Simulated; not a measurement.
## Nudged elastic band run: CH₅OSi, charge -1

The input (input.yaml):

```yaml
crystal:
  periodic: [false, false, false]
  atoms:
    - { symbol: C, position_ang: [-0.558045, 0.786296, -0.492017] }
    - { symbol: Si, position_ang: [0.980421, -0.426387, -0.175215] }
    - { symbol: O, position_ang: [0.19, -1.593055, 0.942089] }
    - { symbol: H, position_ang: [-1.269285, 0.372642, -1.244864] }
    - { symbol: H, position_ang: [-0.20578, 1.768409, -0.887868] }
    - { symbol: H, position_ang: [-1.145611, 0.989594, 0.434948] }
    - { symbol: H, position_ang: [1.613775, 0.547506, 0.900477] }
    - { symbol: H, position_ang: [0.394535, -2.444995, 0.522449] }
total_charge: -1
basis:
  gaussian: { orbitals: def2-SVP }
hamiltonian:
  xc: pbe
neb:
  order_check: false
  images: 5
  f_tol: 0.05
  max_iterations: 43
  final_atoms:
    - { symbol: C, position_ang: [-0.52189199, 0.68103586, -0.47544638] }
    - { symbol: Si, position_ang: [1.1680642, -0.37828988, -0.37250319] }
    - { symbol: O, position_ang: [0.47861069, -1.85187395, 0.36552433] }
    - { symbol: H, position_ang: [-1.17629816, 0.3107903, -1.29923232] }
    - { symbol: H, position_ang: [-0.32115704, 1.75910862, -0.68527785] }
    - { symbol: H, position_ang: [-1.13767681, 0.64441979, 0.45950357] }
    - { symbol: H, position_ang: [1.64858863, 0.40584724, 0.93885815] }
    - { symbol: H, position_ang: [-0.13822953, -1.57102797, 1.06857269] }
  initial_path:
    images:
      - { positions_ang: [[-0.558045, 0.786296, -0.492017], [0.980421, -0.426387, -0.175215], [0.19, -1.593055, 0.942089], [-1.269285, 0.372642, -1.244864], [-0.20578, 1.768409, -0.887868], [-1.145611, 0.989594, 0.434948], [1.613775, 0.547506, 0.900477], [0.394535, -2.444995, 0.522449]] }
      - { positions_ang: [[-0.55694732, 0.7646772, -0.48669836], [0.99830626, -0.39665546, -0.24155766], [0.23901091, -1.66351019, 0.72137061], [-1.24441138, 0.37940052, -1.26318832], [-0.22898434, 1.7654902, -0.82170243], [-1.15489311, 0.9014729, 0.43346152], [1.62443859, 0.44506567, 0.90565913], [0.32349039, -2.19593083, 0.75265451]] }
      - { positions_ang: [[-0.55584965, 0.74305839, -0.48137972], [1.01619152, -0.36692392, -0.30790032], [0.28802183, -1.73396537, 0.50065223], [-1.21953776, 0.38615903, -1.28151263], [-0.25218868, 1.7625714, -0.75553687], [-1.16417522, 0.8133518, 0.43197503], [1.63510218, 0.34262533, 0.91084126], [0.25244578, -1.94686666, 0.98286001]] }
      - { positions_ang: [[-0.55475197, 0.72143959, -0.47606107], [1.03407678, -0.33719239, -0.37424298], [0.33703274, -1.80442056, 0.27993384], [-1.19466413, 0.39291755, -1.29983695], [-0.27539302, 1.7596526, -0.6893713], [-1.17345733, 0.7252307, 0.43048855], [1.64576576, 0.240185, 0.9160234], [0.18140117, -1.69780248, 1.21306552]] }
      - { positions_ang: [[-0.54379865, 0.70797168, -0.47585618], [1.07873925, -0.35089155, -0.37366305], [0.38422539, -1.82023835, 0.308464], [-1.18854214, 0.3655418, -1.2996354], [-0.29064769, 1.75947127, -0.68800682], [-1.16153049, 0.69829373, 0.44016022], [1.64670672, 0.29540574, 0.92363498], [0.0748576, -1.65554431, 1.16490125]] }
      - { positions_ang: [[-0.53284532, 0.69450377, -0.47565128], [1.12340173, -0.36459072, -0.37308312], [0.43141804, -1.83605615, 0.33699417], [-1.18242015, 0.33816605, -1.29943386], [-0.30590237, 1.75928995, -0.68664233], [-1.14960365, 0.67135676, 0.44983189], [1.64764768, 0.35062649, 0.93124657], [-0.03168597, -1.61328614, 1.11673697]] }
      - { positions_ang: [[-0.52189199, 0.68103586, -0.47544638], [1.1680642, -0.37828988, -0.37250319], [0.47861069, -1.85187395, 0.36552433], [-1.17629816, 0.3107903, -1.29923232], [-0.32115704, 1.75910862, -0.68527785], [-1.13767681, 0.64441979, 0.45950357], [1.64858863, 0.40584724, 0.93885815], [-0.13822953, -1.57102797, 1.06857269]] }
```

Launched with:

```bash
$ dft run input.yaml --threads 1 --pin off --max-ram 2048MiB --backend cpu --events-out ev --progress --plain --runs-dir out
```

Output, in part (warnings, iteration lines, the closing report on the highest movable image, with atoms numbered from 0):

```
NEB end point (image 0): max|allowed force component| = 5.238e-3 eV/Å (the criterion of neb.relax_end_points is 1.000e-2)
NEB end point (image 6): max|allowed force component| = 1.481e-2 eV/Å (the criterion of neb.relax_end_points is 1.000e-2)
NEB iter   1: max|band force component| = 1.141e2 eV/Å  barrier→ = 17.7153 eV  barrier← = 17.6829 eV  Δτ_max = 0.2000 Å  (172 SCF iters)
NEB iter   2: max|band force component| = 5.877e1 eV/Å  barrier→ = 8.1417 eV  barrier← = 8.1093 eV  Δτ_max = 0.1980 Å  (144 SCF iters)
NEB iter   3: max|band force component| = 2.938e1 eV/Å  barrier→ = 3.3377 eV  barrier← = 3.3053 eV  Δτ_max = 0.2000 Å  (141 SCF iters)
NEB iter   4: max|band force component| = 1.378e1 eV/Å  barrier→ = 1.2312 eV  barrier← = 1.1987 eV  Δτ_max = 0.1946 Å  (150 SCF iters)
NEB iter   5: max|band force component| = 6.602e0 eV/Å  barrier→ = 0.4917 eV  barrier← = 0.4593 eV  Δτ_max = 0.1911 Å  (152 SCF iters)
NEB iter   6: max|band force component| = 2.605e0 eV/Å  barrier→ = 0.6130 eV  barrier← = 0.5805 eV  Δτ_max = 0.0995 Å  (147 SCF iters)
NEB iter   7: max|band force component| = 1.446e0 eV/Å  barrier→ = 0.3191 eV  barrier← = 0.2867 eV  Δτ_max = 0.0996 Å  (138 SCF iters)
NEB iter   8: max|band force component| = 6.464e-1 eV/Å  barrier→ = 0.1571 eV  barrier← = 0.1247 eV  Δτ_max = 0.2000 Å  (135 SCF iters)
NEB iter   9: max|band force component| = 2.092e0 eV/Å  barrier→ = 0.3487 eV  barrier← = 0.3163 eV  Δτ_max = 0.0998 Å  (142 SCF iters)
NEB iter  10: max|band force component| = 4.969e-1 eV/Å  barrier→ = 0.1458 eV  barrier← = 0.1134 eV  CI = image 2  Δτ_max = 0.1956 Å  (139 SCF iters)
NEB iter  11: max|band force component| = 5.226e-1 eV/Å  barrier→ = 0.1450 eV  barrier← = 0.1126 eV  CI = image 4  Δτ_max = 0.1959 Å  (143 SCF iters)
NEB iter  12: max|band force component| = 2.581e-1 eV/Å  barrier→ = 0.1600 eV  barrier← = 0.1275 eV  CI = image 4  Δτ_max = 0.0692 Å  (141 SCF iters)
NEB iter  13: max|band force component| = 1.363e-1 eV/Å  barrier→ = 0.1556 eV  barrier← = 0.1232 eV  CI = image 4  Δτ_max = 0.0387 Å  (138 SCF iters)
NEB iter  14: max|band force component| = 5.685e-2 eV/Å  barrier→ = 0.1544 eV  barrier← = 0.1220 eV  CI = image 4  Δτ_max = 0.0133 Å  (139 SCF iters)
NEB iter  15: max|band force component| = 2.668e-2 eV/Å  barrier→ = 0.1541 eV  barrier← = 0.1217 eV  CI = image 4  Δτ_max = 0.0000 Å  (262 SCF iters)
Total energy: -11030.54037789 eV, -405.3648821187 hartree
Atom 0 at    -0.569540     0.794857    -0.536578 Å, force     0.006758     0.005823    -0.004115 eV/Å
Atom 1 at     0.989025    -0.419497    -0.335490 Å, force    -0.013968    -0.004870    -0.005317 eV/Å
Atom 2 at     0.121495    -1.808258     0.427471 Å, force     0.018637     0.009215     0.008046 eV/Å
Atom 3 at    -1.213834     0.482695    -1.391365 Å, force     0.000147     0.000333    -0.000346 eV/Å
Atom 4 at    -0.224936     1.831442    -0.764250 Å, force    -0.002722     0.002366     0.001002 eV/Å
Atom 5 at    -1.222478     0.837475     0.367350 Å, force     0.002477    -0.007073     0.000985 eV/Å
Atom 6 at     1.480816     0.300986     1.009291 Å, force    -0.000334    -0.000233     0.001345 eV/Å
Atom 7 at     0.639462    -2.019689     1.223569 Å, force    -0.010995    -0.005561    -0.001600 eV/Å
Dipole moment:    -0.353238    -0.034913     0.270794 e Å
```

It converged. A vibrational analysis at the climbing image gives one clearly imaginary mode, 315i cm⁻¹: a first-order saddle point. Limits of this set-up: an anion without diffuse functions, the dipole of an ion depends on the origin.

Final band (atoms are numbered from 1 in the order of the input):

| image | path coordinate (Å) | energy (eV) | dihedral H7–Si2–O3–H8 (°) |
| --- | --- | --- | --- |
| 0 | 0.00 | 0.000 | -138 |
| 1 | 0.31 | 0.013 | -115 |
| 2 | 0.62 | 0.058 | -89 |
| 3 | 0.93 | 0.122 | -62 |
| 4 | 1.24 | 0.154 | -35 |
| 5 | 1.82 | 0.075 | 17 |
| 6 | 2.41 | 0.032 | 51 |

Run time: 6.7 min on 1 CPU thread of a shared host.
